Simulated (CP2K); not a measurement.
# AlBH4O (SMILES [BH2][AlH][OH]): a chain of runs

Aim: a structure relaxation (IPEA1-xTB), then the harmonic vibrations, then a saddle-point search of AlBH4O. 

The calculation is run with CP2K 2026.2.

5 further runs of the same task are left out: 1 that didn't finish, 4 set aside as unsound or not needed.

## Step 1: Starting point

AlBH4O has 7 atoms, charge 0, and is taken as a singlet. As SMILES, `[BH2][AlH][OH]`. The shape comes from GFN2-xTB, which is rough for such elements, and wasn't checked as a minimum. This is one conformer, not always the lowest. The run starts from this shape.

Bond lengths: B1–Al2 2.071 Å, Al2–O3 1.651 Å, B1–H4 1.178 Å, B1–H5 1.178 Å, Al2–H6 1.559 Å, O3–H7 0.948 Å. Angles: B1–Al2–O3 113.2°, B1–Al2–H6 133.7°, O3–Al2–H6 113.1°, Al2–B1–H4 122.4°, Al2–B1–H5 122.6°, Al2–O3–H7 174.9°, H4–B1–H5 113.4°.

## Step 2: A geometry optimisation at IPEA1-xTB (run 1)

File calc.inp:

```
&FORCE_EVAL
 METHOD Quickstep
 &DFT
  CHARGE 0
  MULTIPLICITY 1
  &QS
   METHOD XTB
   EPS_DEFAULT 1.0E-10
   &XTB
    GFN_TYPE TBLITE
    &TBLITE
     METHOD IPEA1
    &END TBLITE
    CHECK_ATOMIC_CHARGES F
   &END XTB
  &END QS
  &POISSON
   PERIODIC NONE
   POISSON_SOLVER ANALYTIC
  &END POISSON
  &SCF
   SCF_GUESS ATOMIC
   EPS_SCF 1.0E-07
   MAX_SCF 150
   ADDED_MOS 2
   &DIAGONALIZATION
    ALGORITHM STANDARD
   &END DIAGONALIZATION
   &MIXING
    METHOD DIRECT_P_MIXING
    ALPHA 0.4
   &END MIXING
   &SMEAR ON
    METHOD FERMI_DIRAC
    ELECTRONIC_TEMPERATURE [K] 300
   &END SMEAR
  &END SCF
  &PRINT
   &MOMENTS
    PERIODIC F
    REFERENCE COM
    MAX_MOMENT 1
   &END MOMENTS
   &MULLIKEN OFF
   &END MULLIKEN
   &HIRSHFELD OFF
   &END HIRSHFELD
  &END PRINT
 &END DFT
 &SUBSYS
  &CELL
   ABC [angstrom] 14.4 12.5 13.6
   PERIODIC NONE
  &END CELL
  &COORD
   SCALED T
   B    0.40532396   0.53367320   0.42907684
   Al   0.51433785   0.51602520   0.52703051
   O    0.60001910   0.44242040   0.48315772
   H    0.34809271   0.46737720   0.41835699
   H    0.40510799   0.59909400   0.36675110
   H    0.53291632   0.55769800   0.63324890
   H    0.65190729   0.40090600   0.46343713
  &END COORD
 &END SUBSYS
&END FORCE_EVAL

&MOTION
 &GEO_OPT
  OPTIMIZER LBFGS
  MAX_ITER 100
  MAX_FORCE 1.0E-04
  RMS_FORCE 6.7E-05
 &END GEO_OPT
 &PRINT
  &TRAJECTORY
   &EACH
    GEO_OPT 1
   &END EACH
  &END TRAJECTORY
  &FORCES ON
   &EACH
    GEO_OPT 1
   &END EACH
  &END FORCES
  &RESTART OFF
  &END RESTART
  &RESTART_HISTORY OFF
  &END RESTART_HISTORY
 &END PRINT
&END MOTION

&GLOBAL
 PROJECT_NAME calc
 RUN_TYPE GEO_OPT
 PRINT_LEVEL LOW
&END GLOBAL
```

On the command line:

```
$ OMP_NUM_THREADS=1 cp2k.psmp -i calc.inp > calc.out 2>&1
```

Output:

```text
CP2K| version string:                                       CP2K version 2026.2
[...]
 GLOBAL| Method name                                                        CP2K
[...]
 GLOBAL| Run type                                                        GEO_OPT
[...]
                             - Atoms:                                          7
[...]
                             - Spherical basis functions:                     27
[...]
 Number of electrons:                                                         16
[...]
  *** SCF run converged in    20 steps ***
[...]
 ENERGY| Total FORCE_EVAL ( QS ) energy [hartree]             -9.869355731615002
[...]
 OPT| Step number                                                              1
[...]
 OPT| Total energy [hartree]                                       -9.8708659215
[...]
 OPT| Step number                                                             41
[...]
 OPT| Total energy [hartree]                                       -9.8723798013
[...]
 OPT| Step number                                                             42
[...]
 OPT| Total energy [hartree]                                       -9.8723800581
[...]
 ***                    GEOMETRY OPTIMIZATION COMPLETED                      ***
[...]
  *** SCF run converged in     1 steps ***
[...]
  Fermi energy:                                                -0.35274245311800
[...]
 TB_DIPOLE| Moment [Debye]          0.28836491      -0.21204149      -0.13896525
 TB_DIPOLE| Derivative [a.u.]       0.00000000       0.00000000       0.00000000
 ENERGY| Total FORCE_EVAL ( QS ) energy [hartree]             -9.872380058126776
[...]
```

Wall time 0.99 s (1 thread of Arm Neoverse V2, shared host).

Steps, from the record of the run:

```csv
step,energy from the first frame kept (eV),largest force (eV/Å)
1,0.0000,0.5596
3,-0.0110,0.2631
5,-0.0158,0.1628
7,-0.0194,0.0710
9,-0.0238,0.1865
11,-0.0270,0.1725
13,-0.0286,0.1116
15,-0.0303,0.2793
17,-0.0326,0.0669
19,-0.0349,0.1823
21,-0.0381,0.0807
23,-0.0395,0.2149
25,-0.0404,0.0586
27,-0.0408,0.1077
29,-0.0410,0.0135
31,-0.0410,0.0261
33,-0.0410,0.0107
35,-0.0411,0.0147
37,-0.0411,0.0246
39,-0.0412,0.0173
41,-0.0412,0.0069
43,-0.0412,0.0049
```

After the run. Bond lengths: B1–Al2 2.046 Å, Al2–O3 1.676 Å, B1–H4 1.201 Å, B1–H5 1.201 Å, Al2–H6 1.510 Å, O3–H7 0.958 Å. Angles: B1–Al2–O3 96.8°, B1–Al2–H6 147.6°, O3–Al2–H6 115.6°, Al2–B1–H4 123.0°, Al2–B1–H5 123.0°, Al2–O3–H7 176.4°, H4–B1–H5 111.0°.

## Step 3: The harmonic vibrations at IPEA1-xTB (run 2)

File job.inp:

```
&GLOBAL
  PROJECT_NAME job
  RUN_TYPE VIBRATIONAL_ANALYSIS
  PRINT_LEVEL LOW
&END GLOBAL
&FORCE_EVAL
  METHOD QS
  &DFT
    &QS
      METHOD XTB
      EPS_DEFAULT 1.0E-10
      &XTB
        GFN_TYPE TBLITE
        &TBLITE
          METHOD IPEA1
        &END TBLITE
        CHECK_ATOMIC_CHARGES F
      &END XTB
    &END QS
    &POISSON
      PERIODIC NONE
      POISSON_SOLVER ANALYTIC
    &END POISSON
    &SCF
      SCF_GUESS ATOMIC
      EPS_SCF 1.0E-08
      MAX_SCF 150
      ADDED_MOS 2
      &DIAGONALIZATION
        ALGORITHM STANDARD
      &END DIAGONALIZATION
      &MIXING
        METHOD DIRECT_P_MIXING
        ALPHA 0.4
      &END MIXING
      &SMEAR ON
        METHOD FERMI_DIRAC
        ELECTRONIC_TEMPERATURE [K] 300
      &END SMEAR
    &END SCF
    &PRINT
      &MOMENTS
        PERIODIC F
        REFERENCE COM
        MAX_MOMENT 1
      &END MOMENTS
      &MULLIKEN OFF
      &END MULLIKEN
      &HIRSHFELD OFF
      &END HIRSHFELD
    &END PRINT
  &END DFT
  ! atoms, cell and kinds
  &SUBSYS
    ! vacuum box
    &CELL
      ABC 14 12.3 13.8
      PERIODIC NONE
    &END CELL
    &COORD
      SCALED T
      B    0.41375100   0.53366829   0.43026174
      Al   0.51456586   0.52772472   0.53741739
      O    0.59350393   0.45052081   0.47741529
      H    0.35877993   0.46073390   0.41465681
      H    0.41963743   0.59331593   0.36157630
      H    0.54381207   0.56124455   0.63842370
      H    0.64122007   0.40668407   0.44661123
    &END COORD
  &END SUBSYS
&END FORCE_EVAL
! normal modes by finite differences
&VIBRATIONAL_ANALYSIS
  DX 0.01
  INTENSITIES T
  NPROC_REP 1
  ! extra output
  &PRINT
    &PROGRAM_RUN_INFO ON
    &END PROGRAM_RUN_INFO
  &END PRINT
&END VIBRATIONAL_ANALYSIS
```

On the command line:

```
$ OMP_NUM_THREADS=1 cp2k.psmp job.inp > job.out
```

Output:

```text
CP2K| version string:                                       CP2K version 2026.2
[...]
 GLOBAL| Method name                                                        CP2K
[...]
 GLOBAL| Run type                                           VIBRATIONAL_ANALYSIS
[...]
                             - Atoms:                                          7
[...]
                             - Spherical basis functions:                     27
[...]
  Dipole moment [Debye]
    X=   -0.00380680 Y=    0.00080743 Z=    0.01191448     Total=     0.01253389
 VIB|
[...]
 VIB|Frequency (cm^-1)  6.4565010525E+01    2.6883119642E+02    3.0176627840E+02
 VIB|IR int (KM/Mole)   2.2658623724E+00    9.9847469252E-02    3.5815899321E+01
[...]
 VIB|Frequency (cm^-1)  8.2832201246E+02    1.3610838018E+03    2.0208483946E+03
 VIB|IR int (KM/Mole)   7.6422219339E+00    6.3615576751E+01    2.0285737764E+02
[...]
 VIB|Frequency (cm^-1)  3.0016037336E+03    3.0446921257E+03    4.1343344040E+03
 VIB|IR int (KM/Mole)   6.1555787760E+00    1.6637140928E+00    6.5381389027E+01
[...]
```

It took 0.95 s on 1 thread of Arm Neoverse V2, shared host.

## Step 4: A transition-state search at IPEA1-xTB (run 3)

File calc.inp:

```
&force_eval
 method QS
 &dft
  &qs
   method XTB
   eps_default 1.0E-10
   &xtb
    gfn_type TBLITE
    &tblite
     method IPEA1
    &end
    check_atomic_charges F
   &end
  &end
  ! isolated system
  &poisson
   periodic NONE
   poisson_solver ANALYTIC
  &end
  ! self-consistent field
  &scf
   scf_guess ATOMIC
   eps_scf 1.0E-08
   max_scf 150
   added_mos 2
   &diagonalization
    algorithm STANDARD
   &end
   &mixing
    method DIRECT_P_MIXING
    alpha 0.4
   &end
   &smear ON
    method FERMI_DIRAC
    electronic_temperature [K] 300
   &end
  &end
  ! extra output
  &print
   &moments
    periodic F
    reference COM
    max_moment 1
   &end
   &mulliken OFF
   &end
   &hirshfeld OFF
   &end
  &end
 &end
 &subsys
  ! box in angstrom
  &cell
   abc 14.3 12.4 13.7
   periodic NONE
  &end
  &coord
   SCALED T
   B    0.40897734   0.53443532   0.43105569
   Al   0.51637811   0.52000605   0.53236438
   O    0.60137762   0.44422669   0.48290482
   H    0.34871259   0.46769581   0.41817832
   H    0.40813182   0.59877306   0.36487628
   H    0.53857182   0.55764597   0.63512372
   H    0.65128741   0.40122694   0.45672270
  &end
 &end
&end

! ionic moves
&motion
 &geo_opt
  type TRANSITION_STATE
  optimizer CG
  max_iter 80
  max_force 6.0E-4
  rms_force 4.0E-4
  &cg
   &line_search
    type 2PNT
    &2pnt
     max_allowed_step 0.15
     linmin_grad_only T
    &end
   &end
  &end
  &transition_state
   method DIMER
   &dimer
    dr [angstrom] 0.01
    interpolate_gradient T
    angle_tolerance [deg] 5.0
    &rot_opt
     optimizer CG
     max_iter 10
     &cg
      &line_search
       type 2PNT
       &2pnt
        max_allowed_step 0.15
       &end
      &end
     &end
    &end
    &dimer_vector
      -0.25044   0.15207   0.04726
      -0.00159  -0.05956  -0.13438
       0.21913  -0.03967   0.16649
      -0.43482   0.29112   0.12512
      -0.43944   0.28031   0.12966
      -0.18575   0.04932  -0.10655
       0.31050  -0.02768   0.29929
    &end
   &end
  &end
 &end
 &print
  &trajectory
   &each
    geo_opt 1
   &end
  &end
  &forces ON
   &each
    geo_opt 1
   &end
  &end
  &restart OFF
  &end
  &restart_history OFF
  &end
 &end
&end

&global
 project calc
 run_type GEO_OPT
 print_level LOW
&end
```

On the command line:

```
$ OMP_NUM_THREADS=1 cp2k.psmp calc.inp > calc.out
```

Output:

```text
CP2K| version string:                                       CP2K version 2026.2
 CP2K| Input file name                                                  calc.inp

[... 135 lines left out ...]
 TB_DIPOLE| Derivative [a.u.]       0.00000000       0.00000000       0.00000000
[... 319 lines left out ...]
 TB_DIPOLE| Dipole type                                             non-periodic
[... 311 lines left out ...]
  Fermi energy:                                                -0.36284523591170
[... 310 lines left out ...]
  Self-consistent dispersion energy:                            0.00000000000000
[... 311 lines left out ...]
  Core Hamiltonian energy:                                     -9.98175267671875
[... 343 lines left out ...]
  Non-self consistent dispersion energy:                       -0.00131818325263
[... 342 lines left out ...]
  Repulsive potential energy:                                   0.08379280244924
[... 329 lines left out ...]
 OPT| Total energy [hartree]                                        0.0076664520
[... 329 lines left out ...]
 write_final_structure: Done!
[... 1 line left out ...]
 MEMORY| Estimated peak process memory [MiB]                                 144

 -------------------------------------------------------------------------------
 -                                                                             -
 -                                T I M I N G                                  -
 -                                                                             -
 -------------------------------------------------------------------------------
 SUBROUTINE                       CALLS  ASD         SELF TIME        TOTAL TIME
                                MAXIMUM       AVERAGE  MAXIMUM  AVERAGE  MAXIMUM
 CP2K                                 1  1.0    0.002    0.002    6.442    6.442
 cp_geo_opt                           1  2.0    0.000    0.000    6.435    6.435
 geoopt_cg                           81  7.9    0.003    0.003    6.435    6.435
[... 7 lines of this table left out ...]
 scf_env_do_scf                     396 13.2    0.009    0.009    3.764    3.764
 scf_env_do_scf_inner_loop         3488 14.9    0.214    0.214    3.744    3.744
 qs_scf_new_mos                    3488 15.9    0.023    0.023    2.967    2.967
 cp_rot_opt                          80  7.0    0.001    0.001    2.884    2.884
 tslmin_2pnt                         80  6.0    0.001    0.001    2.798    2.798
 -------------------------------------------------------------------------------

 -------------------------------------------------------------------------------
```

It took 6.9 s on 1 thread of Arm Neoverse V2, shared host.

No converged result was reached.

## Step 5: Results

| quantity | value |
| --- | --- |
| run 1, IPEA1-xTB: total energy at the end | -9.87238 Eh |
| run 1, IPEA1-xTB: dipole moment (from atomic charges alone) | 0.38 D |
| run 2, IPEA1-xTB: lowest harmonic wavenumber | 65 cm⁻¹ |
| run 2, IPEA1-xTB: highest harmonic wavenumber | 4134 cm⁻¹ |
| run 2, IPEA1-xTB: zero-point energy | 111.5 kJ/mol |
| run 3, IPEA1-xTB | no result (not converged) |

In words: The dipole (run 1, IPEA1-xTB) comes from point charges on the atoms alone, without atomic dipoles, so it is partial. The optimisation (run 1, IPEA1-xTB) took 42 steps and changed the energy by -0.082 eV. All 15 modes (run 2, IPEA1-xTB) are real, so the shape is a minimum at this level. 
